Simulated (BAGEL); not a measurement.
**A workflow on C2HClOS (SMILES S=C1OC1Cl)**

Aim: energy and forces (RI-MP2/cc-pVDZ), then energy and forces (RI-MP2/cc-pV(D+d)Z), then energy and gradient (RI-MP2/cc-pVTZ), then energy and gradient (RI-MP2/cc-pV(T+d)Z) of C2HClOS. 

The calculation is run with BAGEL 1.2.2.

## 1. Starting point

The species is C2HClOS (6 atoms), meant as a singlet with charge 0. SMILES: `S=C1OC1Cl`. Geometry: relaxed at PBE0-D4/def2-TZVP.

Bond lengths: S1–C2 1.584 Å, C2–O3 1.331 Å, C2–C4 1.440 Å, O3–C4 1.460 Å, C4–Cl5 1.726 Å, C4–H6 1.084 Å. Angles: S1–C2–O3 140.6°, S1–C2–C4 155.9°, O3–C2–C4 63.4°, C2–O3–C4 61.9°, C2–C4–O3 54.7°, C2–C4–Cl5 121.4°, O3–C4–Cl5 116.7°, C2–C4–H6 122.4°, O3–C4–H6 114.3°, Cl5–C4–H6 113.2°.

## 2. Energy and forces at RI-MP2/cc-pVDZ (density fitting with tzvpp-jkfit, property dipole) (run 1)

The input, job.json:

```json
{ "bagel" : [

{
  "title" : "molecule",
  "basis" : "cc-pvdz.json",
  "df_basis" : "tzvpp-jkfit",
  "angstrom" : "true",
  "geometry" : [
    { "atom" : "S", "xyz" : [   -0.684100,   -1.636300,    1.568100 ] },
    { "atom" : "C", "xyz" : [   -0.411400,   -0.600000,    0.400900 ] },
    { "atom" : "O", "xyz" : [   -1.050600,    0.045600,   -0.571900 ] },
    { "atom" : "C", "xyz" : [    0.376000,    0.301100,   -0.399600 ] },
    { "atom" : "Cl", "xyz" : [    0.818900,    1.865800,    0.178800 ] },
    { "atom" : "H", "xyz" : [    0.993200,   -0.040200,   -1.222400 ] }
  ]
},
{
  "title" : "force",
  "method" : [
    {
      "title" : "mp2",
      "ncore" : 13
    }
  ]
}

]}
```

The basis set cc-pVDZ is read from a file made from the Basis Set Exchange's data (not shown).

Command:

```console
$ BAGEL_NUM_THREADS=1 BAGEL job.json > job.out
```

Standard output:

```text
* using 1 threads per process

  ===============================================================
  ===============================================================

  *** Geometry ***

  { "atom" : "S", "xyz" : [     -1.292762,     -3.092159,      2.963280 ] },
  { "atom" : "C", "xyz" : [     -0.777433,     -1.133836,      0.757591 ] },
  { "atom" : "O", "xyz" : [     -1.985346,      0.086172,     -1.080734 ] },
  { "atom" : "C", "xyz" : [      0.710537,      0.568997,     -0.755135 ] },
  { "atom" : "Cl", "xyz" : [      1.547497,      3.525851,      0.337883 ] },
  { "atom" : "H", "xyz" : [      1.876876,     -0.075967,     -2.310001 ] },

  Number of auxiliary basis functions:      501

  Since a DF basis is specified, we compute 2- and 3-index integrals:
    o Being stored without compression. Storage requirement is 0.028 GB

  Number of basis functions:       83
  Number of electrons      :       54

    * METHOD: MOLECULE                             0.21

  The gradients will be computed analytically.

  *** RHF ***

  === Nuclear Repulsion ===
   248.8659556033

      * DIIS with orbital gradients will be used.

  === RHF iteration (cc-pvdz.json) ===
      0      -1008.00938743          0.01221318           0.07
      1      -1008.07802500          0.01047825           0.07
      2      -1008.13814422          0.00143111           0.07
      3      -1008.14058639          0.00035379           0.07
      4      -1008.14076115          0.00019722           0.07
      5      -1008.14080796          0.00007458           0.07
      6      -1008.14082080          0.00003709           0.07
      7      -1008.14082346          0.00001095           0.07
      8      -1008.14082373          0.00000488           0.07
      9      -1008.14082378          0.00000211           0.06
     10      -1008.14082379          0.00000075           0.06
     11      -1008.14082379          0.00000038           0.07
     12      -1008.14082379          0.00000016           0.07
     13      -1008.14082379          0.00000009           0.06
     14      -1008.14082379          0.00000005           0.06
     15      -1008.14082379          0.00000002           0.07
     16      -1008.14082379          0.00000001           0.06
    * SCF iteration converged.

    * Permanent dipole moment:
           (   -0.705009,    -0.125129,     0.585931) a.u.

  === DF-MP2 calculation ===

    * freezing 13 orbitals

      MP2 correlation energy:   -0.7116018051

    * Permanent dipole moment: MP2 unrelaxed
           (   -0.661771,    -0.126861,     0.583932) a.u.

  === Z-vector iteration ===

      0     0.00085695582272           0.02
      1     0.00022810616340           0.02
      2     0.00007731554491           0.02
      3     0.00002708332428           0.02
      4     0.00001022958245           0.02
      5     0.00000291723814           0.02
      6     0.00000120287366           0.02
      7     0.00000050519173           0.02
      8     0.00000015490188           0.02
      9     0.00000005996822           0.02
     10     0.00000002251058           0.02
     11     0.00000000775506           0.02

    * Permanent dipole moment: MP2 relaxed
           (   -0.495238,    -0.072965,     0.515094) a.u.

  * Nuclear energy gradient

    o Atom   0
        x          0.0035189928
        y          0.0142428850
        z         -0.0161110895
    o Atom   1
        x         -0.0049864729
        y          0.0018388476
        z         -0.0032663433
    o Atom   2
        x          0.0226077550
        y         -0.0059916704
        z          0.0147271181
    o Atom   3
        x         -0.0141897205
        y         -0.0029526461
        z          0.0016530177
    o Atom   4
        x         -0.0026398656
        y         -0.0094320623
        z         -0.0032447883
    o Atom   5
        x         -0.0043106888
        y          0.0022946462
        z          0.0062420853

    * METHOD: FORCE                                3.77

  ===============================================================
```

Wall time 4.2 s (1 thread of Arm Neoverse V2, shared host); peak memory 0.22 GiB.

## 3. Energy and forces at RI-MP2/cc-pV(D+d)Z (density fitting with tzvpp-jkfit, property dipole) (run 2)

The input, calc.json:

```json
{ "bagel": [

{
  "title": "molecule",
  "basis": "cc-pv_d+d_z.json",
  "df_basis": "tzvpp-jkfit",
  "angstrom": true,
  "geometry": [
    { "atom": "S", "xyz": [      -0.684100,      -1.636300,       1.568100 ] },
    { "atom": "C", "xyz": [      -0.411400,      -0.600000,       0.400900 ] },
    { "atom": "O", "xyz": [      -1.050600,       0.045600,      -0.571900 ] },
    { "atom": "C", "xyz": [       0.376000,       0.301100,      -0.399600 ] },
    { "atom": "Cl", "xyz": [       0.818900,       1.865800,       0.178800 ] },
    { "atom": "H", "xyz": [       0.993200,      -0.040200,      -1.222400 ] }
  ]
},

{
  "title": "force",
  "method": [
    { "title": "mp2", "ncore": 13 }
  ]
}

]}
```

The basis set cc-pV(D+d)Z is read from a file made from the Basis Set Exchange's data (not shown).

Command:

```console
$ BAGEL_NUM_THREADS=1 BAGEL calc.json > calc.out
```

Standard output:

```text
* using 1 threads per process

  ===============================================================
  ===============================================================

  *** Geometry ***

  { "atom" : "S", "xyz" : [     -1.292762,     -3.092159,      2.963280 ] },
  { "atom" : "C", "xyz" : [     -0.777433,     -1.133836,      0.757591 ] },
  { "atom" : "O", "xyz" : [     -1.985346,      0.086172,     -1.080734 ] },
  { "atom" : "C", "xyz" : [      0.710537,      0.568997,     -0.755135 ] },
  { "atom" : "Cl", "xyz" : [      1.547497,      3.525851,      0.337883 ] },
  { "atom" : "H", "xyz" : [      1.876876,     -0.075967,     -2.310001 ] },

  Number of auxiliary basis functions:      501

  Since a DF basis is specified, we compute 2- and 3-index integrals:
    o Being stored without compression. Storage requirement is 0.035 GB

  Number of basis functions:       93
  Number of electrons      :       54

    * METHOD: MOLECULE                             0.22

  The gradients will be computed analytically.

  *** RHF ***

  === Nuclear Repulsion ===
   248.8659556033

      * DIIS with orbital gradients will be used.

  === RHF iteration (cc-pv_d+d_z.json) ===
      0      -1008.01539496          0.01094597           0.08
      1      -1008.08465585          0.00935947           0.09
      2      -1008.14463310          0.00132920           0.10
      3      -1008.14719111          0.00033618           0.11
      4      -1008.14737898          0.00018362           0.11
      5      -1008.14743004          0.00007166           0.11
      6      -1008.14744338          0.00003625           0.09
      7      -1008.14744633          0.00001047           0.09
      8      -1008.14744664          0.00000488           0.09
      9      -1008.14744669          0.00000219           0.09
     10      -1008.14744671          0.00000075           0.08
     11      -1008.14744671          0.00000038           0.08
     12      -1008.14744671          0.00000016           0.08
     13      -1008.14744671          0.00000009           0.08
     14      -1008.14744671          0.00000005           0.08
     15      -1008.14744671          0.00000002           0.08
     16      -1008.14744671          0.00000001           0.08
    * SCF iteration converged.

    * Permanent dipole moment:
           (   -0.704949,    -0.123382,     0.568278) a.u.

  === DF-MP2 calculation ===

    * freezing 13 orbitals

      MP2 correlation energy:   -0.7159647769

    * Permanent dipole moment: MP2 unrelaxed
           (   -0.661606,    -0.125286,     0.567998) a.u.

  === Z-vector iteration ===

      0     0.00076514836850           0.02
      1     0.00020999566437           0.02
      2     0.00007456107665           0.02
      3     0.00002435111167           0.02
      4     0.00001051554553           0.02
      5     0.00000265766016           0.02
      6     0.00000116619489           0.02
      7     0.00000048760153           0.02
      8     0.00000014953193           0.02
      9     0.00000005532683           0.02
     10     0.00000002147136           0.02
     11     0.00000000758519           0.02

    * Permanent dipole moment: MP2 relaxed
           (   -0.494896,    -0.071121,     0.501944) a.u.

  * Nuclear energy gradient

    o Atom   0
        x          0.0022771173
        y          0.0096572437
        z         -0.0109474040
    o Atom   1
        x         -0.0035898581
        y          0.0064991839
        z         -0.0085016958
    o Atom   2
        x          0.0225412512
        y         -0.0059850691
        z          0.0146575206
    o Atom   3
        x         -0.0153603043
        y         -0.0069498149
        z          0.0004083375
    o Atom   4
        x         -0.0015195373
        y         -0.0055954687
        z         -0.0018796532
    o Atom   5
        x         -0.0043486688
        y          0.0023739251
        z          0.0062628949

    * METHOD: FORCE                                4.50

  ===============================================================
```

Wall time 5.1 s (1 thread of Arm Neoverse V2, shared host); peak memory 0.24 GiB.

## 4. Energy and forces at RI-MP2/cc-pVTZ (density fitting with tzvpp-jkfit, property dipole) (run 3)

The input, mp2.json:

```json
{ "bagel": [

{
  "title": "molecule",
  "basis": "cc-pvtz.json",
  "df_basis": "tzvpp-jkfit",
  "angstrom": true,
  "geometry": [
    { "atom": "S", "xyz": [   -0.684100,   -1.636300,    1.568100 ] },
    { "atom": "C", "xyz": [   -0.411400,   -0.600000,    0.400900 ] },
    { "atom": "O", "xyz": [   -1.050600,    0.045600,   -0.571900 ] },
    { "atom": "C", "xyz": [    0.376000,    0.301100,   -0.399600 ] },
    { "atom": "Cl", "xyz": [    0.818900,    1.865800,    0.178800 ] },
    { "atom": "H", "xyz": [    0.993200,   -0.040200,   -1.222400 ] }
  ]
},
{
  "title": "force",
  "method": [
    {
      "title": "mp2",
      "ncore": 13
    }
  ]
}

]}
```

The basis set cc-pVTZ is read from a file made from the Basis Set Exchange's data (not shown).

Command:

```console
$ BAGEL_NUM_THREADS=1 BAGEL mp2.json > mp2.out
```

Standard output:

```text
* using 1 threads per process

  ===============================================================
  ===============================================================

  *** Geometry ***

  { "atom" : "S", "xyz" : [     -1.292762,     -3.092159,      2.963280 ] },
  { "atom" : "C", "xyz" : [     -0.777433,     -1.133836,      0.757591 ] },
  { "atom" : "O", "xyz" : [     -1.985346,      0.086172,     -1.080734 ] },
  { "atom" : "C", "xyz" : [      0.710537,      0.568997,     -0.755135 ] },
  { "atom" : "Cl", "xyz" : [      1.547497,      3.525851,      0.337883 ] },
  { "atom" : "H", "xyz" : [      1.876876,     -0.075967,     -2.310001 ] },

  Number of auxiliary basis functions:      501

  Since a DF basis is specified, we compute 2- and 3-index integrals:
    o Being stored without compression. Storage requirement is 0.119 GB

  Number of basis functions:      172
  Number of electrons      :       54

    * METHOD: MOLECULE                             0.38

  The gradients will be computed analytically.

  *** RHF ***

  === Nuclear Repulsion ===
   248.8659556033

      * DIIS with orbital gradients will be used.

  === RHF iteration (cc-pvtz.json) ===
      0      -1008.08074016          0.01029487           0.17
      1      -1008.15839753          0.00860313           0.17
      2      -1008.21618192          0.00126908           0.18
      3      -1008.21891580          0.00034834           0.17
      4      -1008.21918610          0.00018358           0.17
      5      -1008.21925254          0.00008106           0.17
      6      -1008.21927487          0.00004383           0.17
      7      -1008.21928166          0.00001273           0.20
      8      -1008.21928206          0.00000748           0.24
      9      -1008.21928217          0.00000298           0.21
     10      -1008.21928220          0.00000141           0.17
     11      -1008.21928220          0.00000052           0.17
     12      -1008.21928220          0.00000023           0.17
     13      -1008.21928220          0.00000012           0.17
     14      -1008.21928220          0.00000005           0.17
     15      -1008.21928220          0.00000003           0.17
     16      -1008.21928220          0.00000001           0.17
     17      -1008.21928220          0.00000001           0.17
    * SCF iteration converged.

    * Permanent dipole moment:
           (   -0.680369,    -0.166283,     0.607742) a.u.

  === DF-MP2 calculation ===

    * freezing 13 orbitals

      MP2 correlation energy:   -0.9047267704

    * Permanent dipole moment: MP2 unrelaxed
           (   -0.638815,    -0.167946,     0.608960) a.u.

  === Z-vector iteration ===

      0     0.00042368053116           0.07
      1     0.00014107341127           0.07
      2     0.00004675215496           0.07
      3     0.00001574432441           0.07
      4     0.00000660742705           0.07
      5     0.00000197954774           0.07
      6     0.00000072705067           0.07
      7     0.00000033181232           0.07
      8     0.00000010614977           0.07
      9     0.00000003615024           0.07
     10     0.00000001457311           0.07
     11     0.00000000474772           0.07

    * Permanent dipole moment: MP2 relaxed
           (   -0.507618,    -0.091698,     0.517473) a.u.

  * Nuclear energy gradient

    o Atom   0
        x          0.0014290959
        y          0.0053598232
        z         -0.0062111911
    o Atom   1
        x         -0.0062619137
        y          0.0020600413
        z         -0.0044723389
    o Atom   2
        x          0.0170492810
        y         -0.0046226093
        z          0.0108186330
    o Atom   3
        x         -0.0136067580
        y          0.0013017160
        z          0.0026241550
    o Atom   4
        x         -0.0003960321
        y         -0.0030264115
        z         -0.0011107024
    o Atom   5
        x          0.0017863271
        y         -0.0010725596
        z         -0.0016485557

    * METHOD: FORCE                                9.94

  ===============================================================
```

Wall time 11 s (1 thread of Arm Neoverse V2, shared host); peak memory 0.57 GiB.

## 5. Energy and gradient at RI-MP2/cc-pV(T+d)Z (density fitting with tzvpp-jkfit, property dipole) (run 4)

Edit mp2.json of step 4 so:

```diff
@@ -4,3 +4,3 @@
   "title": "molecule",
-  "basis": "cc-pvtz.json",
+  "basis": "cc-pv_t+d_z.json",
   "df_basis": "tzvpp-jkfit",
```

The basis set cc-pV(T+d)Z is read from a file made from the Basis Set Exchange's data (not shown).

Command:

```console
$ BAGEL_NUM_THREADS=1 BAGEL mp2.json > mp2.out
```

Standard output:

```text
* using 1 threads per process

  ===============================================================
  ===============================================================

  *** Geometry ***

  { "atom" : "S", "xyz" : [     -1.292762,     -3.092159,      2.963280 ] },
  { "atom" : "C", "xyz" : [     -0.777433,     -1.133836,      0.757591 ] },
  { "atom" : "O", "xyz" : [     -1.985346,      0.086172,     -1.080734 ] },
  { "atom" : "C", "xyz" : [      0.710537,      0.568997,     -0.755135 ] },
  { "atom" : "Cl", "xyz" : [      1.547497,      3.525851,      0.337883 ] },
  { "atom" : "H", "xyz" : [      1.876876,     -0.075967,     -2.310001 ] },

  Number of auxiliary basis functions:      501

  Since a DF basis is specified, we compute 2- and 3-index integrals:
    o Being stored without compression. Storage requirement is 0.133 GB

  Number of basis functions:      182
  Number of electrons      :       54

    * METHOD: MOLECULE                             0.40

  The gradients will be computed analytically.

  *** RHF ***

  === Nuclear Repulsion ===
   248.8659556033

      * DIIS with orbital gradients will be used.

  === RHF iteration (cc-pv_t+d_z.json) ===
      0      -1008.08383946          0.00973887           0.19
      1      -1008.16189884          0.00812713           0.19
      2      -1008.21946669          0.00122314           0.20
      3      -1008.22226978          0.00034199           0.19
      4      -1008.22255627          0.00017612           0.19
      5      -1008.22262679          0.00008017           0.19
      6      -1008.22264976          0.00004383           0.18
      7      -1008.22265708          0.00001249           0.18
      8      -1008.22265752          0.00000747           0.18
      9      -1008.22265765          0.00000302           0.18
     10      -1008.22265768          0.00000137           0.18
     11      -1008.22265768          0.00000052           0.18
     12      -1008.22265768          0.00000023           0.18
     13      -1008.22265768          0.00000012           0.18
     14      -1008.22265768          0.00000005           0.18
     15      -1008.22265768          0.00000003           0.18
     16      -1008.22265768          0.00000001           0.19
     17      -1008.22265768          0.00000001           0.19
    * SCF iteration converged.

    * Permanent dipole moment:
           (   -0.679842,    -0.164762,     0.598234) a.u.

  === DF-MP2 calculation ===

    * freezing 13 orbitals

      MP2 correlation energy:   -0.9054671672

    * Permanent dipole moment: MP2 unrelaxed
           (   -0.638180,    -0.166303,     0.600311) a.u.

  === Z-vector iteration ===

      0     0.00040178990091           0.08
      1     0.00013525558415           0.08
      2     0.00004560452586           0.08
      3     0.00001495947155           0.08
      4     0.00000659555123           0.09
      5     0.00000189256119           0.12
      6     0.00000073910089           0.11
      7     0.00000033231433           0.11
      8     0.00000011137799           0.10
      9     0.00000003771837           0.08
     10     0.00000001434276           0.08
     11     0.00000000495081           0.08

    * Permanent dipole moment: MP2 relaxed
           (   -0.506675,    -0.089351,     0.510772) a.u.

  * Nuclear energy gradient

    o Atom   0
        x          0.0007963025
        y          0.0030997581
        z         -0.0036667572
    o Atom   1
        x         -0.0055080541
        y          0.0043706208
        z         -0.0070688852
    o Atom   2
        x          0.0169806050
        y         -0.0046171962
        z          0.0107755431
    o Atom   3
        x         -0.0141344928
        y         -0.0005118791
        z          0.0021109524
    o Atom   4
        x          0.0001032850
        y         -0.0013052656
        z         -0.0005055106
    o Atom   5
        x          0.0017623545
        y         -0.0010360380
        z         -0.0016453425

    * METHOD: FORCE                               10.77

  ===============================================================
```

Run time: 11 s. Hardware: 1 thread of Arm Neoverse V2, shared host; peak memory 0.62 GiB.

## 6. The series

```csv
run,level,energy (Eh),dipole moment (D),correlation energy (mEh),largest force (eV/Å),wall time
1,"RI-MP2/cc-pVDZ (density fitting with tzvpp-jkfit, property dipole)",-1008.852426,1.83,-711.6,1.421,4.2 s
2,"RI-MP2/cc-pV(D+d)Z (density fitting with tzvpp-jkfit, property dipole)",-1008.863411,1.80,-716.0,1.416,5.1 s
3,"RI-MP2/cc-pVTZ (density fitting with tzvpp-jkfit, property dipole)",-1009.124009,1.86,-904.7,1.065,11 s
4,"RI-MP2/cc-pV(T+d)Z (density fitting with tzvpp-jkfit, property dipole)",-1009.128125,1.84,-905.5,1.061,11 s
```

Convergence of the total energy of singlet C2HClOS with the basis set, against the last point:

```csv
basis set,from the last (mEh),wall time
cc-pVDZ,+275.699,4.2 s
cc-pV(D+d)Z,+264.713,5.1 s
cc-pVTZ,+4.116,11 s
cc-pV(T+d)Z,+0.000,11 s
```

Convergence of the dipole moment (of the density that the program reports) of singlet C2HClOS with the basis set, against the last point:

```csv
basis set,from the last (D),wall time
cc-pVDZ,-0.0171,4.2 s
cc-pV(D+d)Z,-0.0420,5.1 s
cc-pVTZ,+0.0145,11 s
cc-pV(T+d)Z,+0.0000,11 s
```

## 7. What came out

| quantity | value |
| --- | --- |
| run 4, RI-MP2/cc-pV(T+d)Z: total energy | -1009.12812 Eh |
| run 4, RI-MP2/cc-pV(T+d)Z: dipole moment (of the density that the program reports) | 1.84 D |
| run 4, RI-MP2/cc-pV(T+d)Z: correlation energy (13 core orbitals frozen) | -905.5 mEh |
| run 4, RI-MP2/cc-pV(T+d)Z: largest force on an atom | 1.061 eV/Å |

What this shows: The dipole moment runs from 1.80 D (RI-MP2/cc-pV(D+d)Z) to 1.86 D (RI-MP2/cc-pVTZ). All runs together took 32 s, the longest 11 s.
